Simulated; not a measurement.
Born–Oppenheimer molecular dynamics of Cl2H2Si (5 atoms, charge 0, multiplicity 1). It starts at the highest image of a converged band. Of that band: Neighbouring images differ by up to 1.6 eV, so the band resolves the path poorly. A vibrational analysis at the climbing image gives one clearly imaginary mode, 635i cm⁻¹: a first-order saddle point.

Theory: RKS PBE0-D4/def2-SVP.

```
ensemble                      : NVE (velocity Verlet)
time step                     : 0.5 fs
steps asked                   : 200
starting velocities drawn for : 300 K
seed                          : 11545
```

First frame:

```xyz
5
Properties=species:S:1:pos:R:3
Si -0.446 0.011 0.363
H 0.899 -0.041 1.410
Cl 2.116 0.022 0.533
H -0.459 1.123 -0.653
Cl -0.874 -1.662 -0.778
```

Task: How far do the bonds stretch over the last three quarters of this one trajectory? (Pairs bonded in most of those frames.)

Result: 
| bond | mean (Å) | spread (Å) | shortest | longest |
| --- | --- | --- | --- | --- |
| Si1–H2 | 1.556 | 0.089 | 1.41 | 1.75 |
| Si1–Cl3 | 2.214 | 0.219 | 1.85 | 2.52 |
| Si1–H4 | 1.526 | 0.052 | 1.43 | 1.63 |
| Si1–Cl5 | 2.080 | 0.061 | 1.97 | 2.15 |

Mean temperature of the second half: 3715 K. The conserved energy stayed within 0.46 meV per atom of its start (net change 0.016 meV per atom), so the integration is sound. The kinetic energy rose, since the run started high on the potential surface and went downhill. A run of 0.1 ps of so small a system gives no equilibrium averages. The orbitals stay closed-shell, which can raise the energy where a bond breaks towards radicals; this wasn't checked here.

The run took 5.4 min on 1 thread of Arm Neoverse V2, with other jobs on the host, peak memory 0.12 GiB.
